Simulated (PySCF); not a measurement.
Isomers of C4H8O and their computed core-level spectra.

Computed, not measured: PySCF, delta-SCF UKS SCAN, pcX-2 on the ionised atom, pcseg-1 elsewhere, spin-free X2C. Geometries: PBE0-D3(BJ)/def2-SVP; isolated species, one conformer each.

Line lists (1s up to Mg, 2p3/2 beyond; areas count atoms within a level, one atom standing for each set equivalent by bonding):
1. C 1s: 290.71 (area 1), 291.01 (area 1), 291.07 (area 1), 293.32 (area 1) eV; O 1s: 537.61 eV
2. C 1s: 289.55 (area 1), 290.84 (area 1), 291.99 (area 1), 292.41 (area 1) eV; O 1s: 538.94 eV
3. C 1s: 290.73 (area 2), 291.15 (area 1), 293.45 (area 1) eV; O 1s: 538.10 eV

Structures:
A. `C=C(C)OC`
B. `CC(CC)=O`
C. `C(C)(C=O)C`

Task: Which list belongs to which compound?

Result: 
- 1 = B: another candidate has the same counts of sites, so positions decide. C 1s: 290.71 methyl carbon, 291.01 sp3 carbon next to a carbonyl, 291.07 methyl carbon next to a carbonyl, 293.32 ketone carbonyl carbon; O 1s: 537.61 ketone oxygen.
- 2 = A: another candidate has the same counts of sites, so positions decide. C 1s: 289.55 terminal =CH2 carbon, 290.84 allylic carbon, 291.99 vinylic carbon bearing oxygen, 292.41 methoxy carbon; O 1s: 538.94 ether oxygen.
- 3 = C: no other candidate has these counts of sites. C 1s: 290.73 methyl carbon (×2), 291.15 sp3 carbon next to a carbonyl, 293.45 aldehyde carbon; O 1s: 538.10 aldehyde oxygen.

1 of these hole states is spin-contaminated (⟨S²⟩ 0.86, against 0.75; counted from 0.85) and less certain.

Cost: 3 timed runs behind this (inputs of 13 atoms) took 19 to 29 s of wall time each, on one thread (processor not recorded).
